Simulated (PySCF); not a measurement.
Structure with atom numbers: `[CH3:1][C@@H:2]1[CH2:3][C@@H:4]1[CH3:5]`. Each H is labelled by its parent atom. Ha(C3) is cis to C1 on the ring; Hb(C3) is trans to C1 on the ring.

[PySCF 2.14: spin–spin couplings from B3LYP/pcJ-1 (without the spin–dipole term); CAM-B3LYP/pcSseg-2 with gauge-including orbitals; structure optimised with PBE0-D3(BJ)/def2-SVP; no solvent model; relativity neglected; averaged over atoms made equivalent by symmetry, fast rotation or ring inversion; single conformer]

Question: Predict the 2D correlation tables (HSQC, COSY, HMBC).

Answer: 

HSQC (one-bond C–H):
| δH | δC | ¹J(C,H) (Hz) |
| --- | --- | --- |
| 1.04 (H(C1)/H(C5)) | 14.8 (C1/C5) | 132 |
| 0.68 (H(C2)/H(C4)) | 12.9 (C2/C4) | 162 |
| 0.65 (Hb(C3)) | 14.4 (C3) | 169 |
| -0.34 (Ha(C3)) | 14.4 (C3) | 163 |

COSY cross peaks (|J| ≥ 2 Hz):
| δH | δH | abs. J (Hz) | bonds |
| --- | --- | --- | --- |
| 1.04 (H(C1)/H(C5)) | 0.68 (H(C2)/H(C4)) | 7.2 | 3 |
| 0.68 (H(C2)/H(C4)) | 0.65 (Hb(C3)) | 9.3 | 3 |
| 0.68 (H(C2)/H(C4)) | -0.34 (Ha(C3)) | 6.0 | 3 |
| 0.65 (Hb(C3)) | -0.34 (Ha(C3)) | 5.3 | 2 |

HMBC (two and three bonds, |J| ≥ 2.5 Hz):
| δH | δC [abs. J in Hz] |
| --- | --- |
| 1.04 (H(C1)/H(C5)) | 14.4 (C3) [4.8], 12.9 (C2/C4) [4.5] |
| 0.65 (Hb(C3)) | 14.8 (C1/C5) [3.0] |
| -0.34 (Ha(C3)) | 14.8 (C1/C5) [6.7] |

Referencing at the same level of theory: ¹H (31.34 ppm) and ¹³C (182.55 ppm) vs TMS.

Short H···H contacts in this conformer between protons four or more bonds apart (candidates for NOE cross peaks, intensity ∝ r⁻⁶): Ha(C3)···H(C5) 2.57 Å, H(C1)···Ha(C3) 2.57 Å.

Unscaled 3J(H,H) at this level run about 10 % above measured values. Shifts are as computed, not scaled to solution data. Of 1211 compounds with measured shifts, 218 miss one by over three times the rms of a fit or turn the order of signals round; such compounds aren't used in these exercises.

Wall-clock times with 15 atoms in the input: B3LYP/pcJ-1 indirect spin-spin coupling, 28 s; CAM-B3LYP/pcSseg-2 NMR shielding, 62 s. They ran on one thread of Intel Xeon Platinum 8488C. Each time covers all that its run computed. The hosts were shared with other jobs, which can slow a run.
